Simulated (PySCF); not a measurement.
Isomers of C4H6O2 side by side.

PySCF, CAM-B3LYP/def2-SVPD, density fitting, gas phase; each molecule at its own PBE0-D3(BJ)/def2-SVP geometry, one conformer. Singlet excitations by full TDDFT with frozen cores, triplets by Tamm–Dancoff TDDFT and ionisation energies by ΔSCF, from the lowest of the holes tried. 

Torsions of the conformers computed, which needn't be the lowest (atom-mapped SMILES):
- `[CH3:1]/[CH:2]=[CH:3]/[C:4](=[O:5])[OH:6]`: C2–C3–C4–O5 180°, H–O6–C4–C3 180°
- `[CH2:1]=[CH:2][C:3](=[O:4])[O:5][CH3:6]`: C1–C2–C3–O4 -1°, C2–C3–O5–C6 180°
- `[CH2:1]=[C:2]([CH3:3])[C:4](=[O:5])[OH:6]`: C1–C2–C4–O5 180°, H–O6–C4–C2 180°
- `[CH3:1][CH2:2][C:3](=[O:4])[CH:5]=[O:6]`: C1–C2–C3–O4 1°, C2–C3–C5–O6 0°
- `[CH3:1][C:2](=[O:3])[C:4]([CH3:5])=[O:6]`: C1–C2–C4–C5 180°
- `[CH2:1]=[CH:2][O:3][C:4]([CH3:5])=[O:6]`: C1–C2–O3–C4 -179°, C2–O3–C4–C5 180°

The conformers of `O=C1CCCO1` aren't listed.

Reference: `C/C=C/C(=O)O`, with HOMO energy -9.32 eV, LUMO energy -0.22 eV, lowest singlet excitation 5.21 eV, lowest triplet excitation 3.82 eV, mean polarisability 59.5 au and vertical ionisation energy 10.20 eV.

Changes against it:

```csv
molecule,Δ electronic energy (kcal/mol),Δ HOMO energy (eV),Δ LUMO energy (eV),Δ lowest singlet excitation (eV),Δ lowest triplet excitation (eV),Δ mean polarisability (au),Δ vertical ionisation energy (eV)
O=C1CCCO1,-5.1,-0.12,+1.22,+0.61,+1.48,-7.9,+0.20
CCC(=O)C=O,+16.8,+0.29,-1.38,-2.35,-1.53,-5.5,-0.15
CC(=O)C(C)=O,+8.5,+0.56,-1.10,-2.31,-1.47,-5.7,-0.48
C=COC(C)=O,+11.0,+0.57,+0.80,+0.64,+0.35,-0.9,-0.51
```

Rows whose labels were lost:

```json
{"row": "P", "Δ electronic energy (kcal/mol)": "+13.5", "Δ HOMO energy (eV)": "-0.33", "Δ LUMO energy (eV)": "-0.09", "Δ lowest singlet excitation (eV)": "-0.07", "Δ lowest triplet excitation (eV)": "+0.02", "Δ mean polarisability (au)": "-2.0", "Δ vertical ionisation energy (eV)": "+0.34"}
{"row": "Q", "Δ electronic energy (kcal/mol)": "+7.2", "Δ HOMO energy (eV)": "-0.36", "Δ LUMO energy (eV)": "+1.27", "Δ lowest singlet excitation (eV)": "+0.77", "Δ lowest triplet excitation (eV)": "+1.65", "Δ mean polarisability (au)": "-6.9", "Δ vertical ionisation energy (eV)": "+0.47"}
{"row": "R", "Δ electronic energy (kcal/mol)": "+1.0", "Δ HOMO energy (eV)": "0.00", "Δ LUMO energy (eV)": "-0.10", "Δ lowest singlet excitation (eV)": "-0.04", "Δ lowest triplet excitation (eV)": "-0.09", "Δ mean polarisability (au)": "-2.3", "Δ vertical ionisation energy (eV)": "+0.01"}
```

Q: Which row belongs to which of `C=CC(=O)OC`, `C=C(C)C(=O)O` and `C[C@H]1CC(=O)O1`?

A: P = `C=CC(=O)OC`, Q = `C[C@H]1CC(=O)O1` and R = `C=C(C)C(=O)O`. P and Q are told apart most clearly by the lowest triplet excitation (+0.02 against +1.65 eV); P and R are told apart most clearly by the electronic energy (+13.5 against +1.0 kcal/mol); Q and R are told apart most clearly by the lowest triplet excitation (+1.65 against -0.09 eV).

Timing: 8 timed runs behind this (TDDFT CAM-B3LYP/def2-SVPD; inputs of 12 atoms) took 56 s to 2.5 min of wall time each (median 80 s), on one thread of various Arm Neoverse and Intel Xeon processors (where recorded). Some hosts were shared with other jobs.
